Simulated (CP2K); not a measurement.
**[SF3]+ (SMILES F[S+](F)F): B3LYP/6-31G(d) (spherical functions)**

What is the vertical electron affinity of [SF3]+ at B3LYP/6-31G* (spherical functions)? 

The results are computed with CP2K 2026.2.

3 further runs of the same task are left out: 3 that didn't finish.

**1. The molecule**

[SF3]+ has 4 atoms, charge +1, and is taken as a singlet. SMILES: `F[S+](F)F`. The shape is that of a PBE0-D4/def2-TZVP optimisation.

Bond lengths: F1–S2 1.503 Å, S2–F3 1.503 Å, S2–F4 1.503 Å. Angles: F1–S2–F3 99.6°, F1–S2–F4 99.6°, F3–S2–F4 99.6°.

**2. The energy at B3LYP/6-31G(d) (spherical functions)**

mol.inp

```
&GLOBAL
  PROJECT_NAME mol
  RUN_TYPE ENERGY
  PRINT_LEVEL MEDIUM
&END GLOBAL

&FORCE_EVAL
  METHOD QUICKSTEP
  &DFT
    BASIS_SET_FILE_NAME ./6_31gs.basis
    POTENTIAL_FILE_NAME POTENTIAL
    CHARGE 1
    &QS
      METHOD GAPW
      EPS_DEFAULT 1.0E-10
    &END QS
    # real-space grids
    &MGRID
      CUTOFF 280
      REL_CUTOFF 50
      NGRIDS 4
    &END MGRID
    &POISSON
      PERIODIC NONE
      POISSON_SOLVER MULTIPOLE
    &END POISSON
    &SCF
      SCF_GUESS ATOMIC
      EPS_SCF 1.0E-07
      MAX_SCF 150
      ADDED_MOS 10
      &DIAGONALIZATION
        ALGORITHM STANDARD
      &END DIAGONALIZATION
      &MIXING
        METHOD DIRECT_P_MIXING
        ALPHA 0.4
      &END MIXING
    &END SCF
    &XC
      &XC_FUNCTIONAL
        &HYB_GGA_XC_B3LYP
        &END HYB_GGA_XC_B3LYP
      &END XC_FUNCTIONAL
      &HF
        FRACTION 0.2
        &SCREENING
          EPS_SCHWARZ 1.0E-10
        &END SCREENING
        &MEMORY
          MAX_MEMORY 1050
        &END MEMORY
      &END HF
    &END XC
    &PRINT
      &MOMENTS
        PERIODIC F
        REFERENCE COM
        MAX_MOMENT 1
      &END MOMENTS
      &MO ON
        ENERGIES T
        OCCUPATION_NUMBERS T
        NDIGITS 6
        &EACH
          QS_SCF 0
        &END EACH
        ADD_LAST NUMERIC
      &END MO
      &LOWDIN ON
      &END LOWDIN
      &HIRSHFELD OFF
      &END HIRSHFELD
    &END PRINT
  &END DFT
  &SUBSYS
    &CELL
      ABC 8.2 9.3 8.8
      PERIODIC NONE
    &END CELL
    &COORD
      F      0.623020     0.191030     1.167760
      S      0.432770    -0.058560    -0.301740
      F     -0.545420    -1.197460    -0.238600
      F     -0.510370     1.064990    -0.627420
    &END COORD
    &TOPOLOGY
      &CENTER_COORDINATES
      &END CENTER_COORDINATES
    &END TOPOLOGY
    &KIND F
      BASIS_SET 6-31Gs
      POTENTIAL ALL
      LEBEDEV_GRID 194
      RADIAL_GRID 100
    &END KIND
    &KIND S
      BASIS_SET 6-31Gs
      POTENTIAL ALL
      LEBEDEV_GRID 194
      RADIAL_GRID 100
    &END KIND
  &END SUBSYS
&END FORCE_EVAL
```

The run is started by

```console
$ OMP_NUM_THREADS=1 cp2k.psmp -i mol.inp -o mol.out
```

Output, cut to the lines that bear on the results:

```text
CP2K| version string:                                       CP2K version 2026.2
[...]
 GLOBAL| Method name                                                        CP2K
[...]
 GLOBAL| Run type                                                         ENERGY
[...]
 DFT| Spin restricted Kohn-Sham (RKS) calculation                            RKS
 DFT| Multiplicity                                                             1
[...]
 DFT| Charge                                                                   1
[...]
 FUNCTIONAL| HYB_GGA_XC_B3LYP:
[...]
 QS| Method:                                                                GAPW
[...]
 QS| Density cutoff [a.u.]:                                                140.0
[...]
 QS| Relative density cutoff [a.u.]:                                        25.0
[...]
                             - Atoms:                                          4
[...]
                             - Spherical basis functions:                     60
[...]
 Number of electrons:                                                         42
[...]
     1 P_Mix/Diag. 0.40E+00    2.6     0.46035883      -689.0322556875 -6.89E+02
[...]
    14 DIIS/Diag.  0.16E-06    0.9     0.00000009      -697.2838455027  1.02E-12
  *** SCF run converged in    14 steps ***
[...]
  Overlap energy of the core charge distribution:               0.00000030453730
  Self energy of the core charge distribution:               -485.63366118323466
  Core Hamiltonian energy:                                   -242.33876538057078
  Hartree energy:                                              62.68678591363981
  Exchange-correlation energy:                                -10.72579187224514
  Hartree-Fock Exchange energy:                               -10.98401734947476
[...]
                     Mulliken Population Analysis
 #  Atom  Element  Kind  Atomic population                           Net charge
       1     F        1          9.164670                             -0.164670
       2     S        2         14.506246                              1.493754
       3     F        1          9.164531                             -0.164531
       4     F        1          9.164553                             -0.164553
 # Total charge                             42.000000                  1.000000
[...]
  Dipole moment [Debye]
    X=  0.1432443E+01 Y= -0.1935621E+00 Z= -0.9976965E+00  Total=      1.7563474
 ENERGY| Total FORCE_EVAL ( QS ) energy [hartree]           -697.283845502709710
[...]
```

It took 16 s on 1 thread of Arm Neoverse V1, shared host; peak memory 0.45 GiB.

**3. Doublet neutral SF3 at the same level**

calc.inp

```
&GLOBAL
 PROJECT calc
 RUN_TYPE ENERGY
 PRINT_LEVEL MEDIUM
&END GLOBAL

&FORCE_EVAL
 METHOD Quickstep
 &DFT
  BASIS_SET_FILE_NAME ./6_31gs.basis
  POTENTIAL_FILE_NAME POTENTIAL
  CHARGE 0
  MULTIPLICITY 2
  UKS T
  &QS
   METHOD GAPW
   EPS_DEFAULT 1.0E-10
  &END QS
  &MGRID
   CUTOFF 280
   REL_CUTOFF 50
   NGRIDS 4
  &END MGRID
  &POISSON
   PERIODIC NONE
   POISSON_SOLVER MULTIPOLE
  &END POISSON
  &SCF
   SCF_GUESS ATOMIC
   EPS_SCF 1.0E-05
   MAX_SCF 40
   &OT ON
    MINIMIZER CG
    PRECONDITIONER FULL_ALL
   &END OT
   &OUTER_SCF
    EPS_SCF 1.0E-05
    MAX_SCF 5
   &END OUTER_SCF
  &END SCF
  &XC
   &XC_FUNCTIONAL
    &HYB_GGA_XC_B3LYP
    &END HYB_GGA_XC_B3LYP
   &END XC_FUNCTIONAL
   &HF
    FRACTION 0.2
    &SCREENING
     EPS_SCHWARZ 1.0E-10
     SCREEN_ON_INITIAL_P F
    &END SCREENING
    &INTERACTION_POTENTIAL
     POTENTIAL_TYPE COULOMB
    &END INTERACTION_POTENTIAL
    &MEMORY
     MAX_MEMORY 1050
    &END MEMORY
   &END HF
  &END XC
  &PRINT
   &MOMENTS
    PERIODIC F
    REFERENCE COM
    MAX_MOMENT 1
   &END MOMENTS
   &MO_CUBES
    NLUMO 2
    NHOMO -1
    WRITE_CUBE F
   &END MO_CUBES
   &LOWDIN ON
   &END LOWDIN
   &HIRSHFELD OFF
   &END HIRSHFELD
  &END PRINT
 &END DFT
 &SUBSYS
  &CELL
   ABC [angstrom] 8.2 9.3 8.8
   PERIODIC NONE
  &END CELL
  &COORD
   UNIT bohr
   F      1.1773372     0.3609944     2.2067466
   S      0.8178168    -0.1106624    -0.5702060
   F     -1.0306944    -2.2628714    -0.4508887
   F     -0.9644595     2.0125394    -1.1856520
  &END COORD
  &TOPOLOGY
   &CENTER_COORDINATES
   &END CENTER_COORDINATES
  &END TOPOLOGY
  &KIND F
   BASIS_SET 6-31Gs
   POTENTIAL ALL
   LEBEDEV_GRID 194
   RADIAL_GRID 100
  &END KIND
  &KIND S
   BASIS_SET 6-31Gs
   POTENTIAL ALL
   LEBEDEV_GRID 194
   RADIAL_GRID 100
  &END KIND
 &END SUBSYS
&END FORCE_EVAL
```

The run is started by

```console
$ OMP_NUM_THREADS=1 cp2k.psmp -i calc.inp -o calc.out
```

Output, cut to the lines that bear on the results:

```text
CP2K| version string:                                       CP2K version 2026.2
[...]
 GLOBAL| Method name                                                        CP2K
[...]
 GLOBAL| Run type                                                         ENERGY
[...]
 DFT| Spin unrestricted (spin-polarized) Kohn-Sham calculation               UKS
 DFT| Multiplicity                                                             2
[...]
 DFT| Charge                                                                   0
[...]
 FUNCTIONAL| HYB_GGA_XC_B3LYP:
[...]
 QS| Method:                                                                GAPW
[...]
 QS| Density cutoff [a.u.]:                                                140.0
[...]
 QS| Relative density cutoff [a.u.]:                                        25.0
[...]
                             - Atoms:                                          4
[...]
                             - Spherical basis functions:                     60
[...]
 Number of electrons:                                                         22
[...]
     1 OT CG       0.15E+00    3.4     0.23676790      -672.5156524240 -6.73E+02
[...]
     4 OT CG       0.40E+00    1.7     0.00000492      -697.4946040985 -1.09E-07
  *** SCF run converged in     4 steps ***
[...]
  Overlap energy of the core charge distribution:               0.00000030453733
  Self energy of the core charge distribution:               -485.63366118323466
  Core Hamiltonian energy:                                   -241.39385907145956
  Hartree energy:                                              61.93281322363767
  Exchange-correlation energy:                                -11.04628443265776
  Hartree-Fock Exchange energy:                               -11.07482183005628
[...]
                     Mulliken Population Analysis
 #  Atom  Element  Kind  Atomic population (alpha,beta) Net charge  Spin moment
       1     F        1         4.655003     4.621111    -0.276114     0.033891
       2     S        2         8.038080     7.150714     0.811206     0.887366
       3     F        1         4.652084     4.607201    -0.259286     0.044883
       4     F        1         4.654833     4.620973    -0.275806     0.033860
 # Total charge and spin       22.000000    21.000000    -0.000000     1.000000
[...]
 HOMO - LUMO gap [eV] :    9.330935
 ENERGY| Total FORCE_EVAL ( QS ) energy [hartree]           -697.494604098453351
[...]
```

It took 2 min on 1 thread of Arm Neoverse V1, shared host; peak memory 0.53 GiB.

**4. What came out**

Level: B3LYP/6-31G* (spherical functions).

```
                                               quantity          value
                           singlet [SF3]+: total energy  -697.28385 Eh
                            singlet [SF3]+: HOMO energy      -18.72 eV
                            singlet [SF3]+: LUMO energy       -8.97 eV
                          singlet [SF3]+: HOMO–LUMO gap        9.75 eV
                      doublet neutral SF3: total energy  -697.49460 Eh
                     doublet neutral SF3: dipole moment         0.19 D
doublet neutral SF3: HOMO energy (highest over α and β)       -2.48 eV
 doublet neutral SF3: LUMO energy (lowest over α and β)       -0.51 eV
                              doublet neutral SF3: ⟨S²⟩          0.752
    vertical electron affinity (to the doublet neutral)       5.735 eV
```

What this shows: At fixed nuclei the extra electron is bound by 5.74 eV (132 kcal/mol).
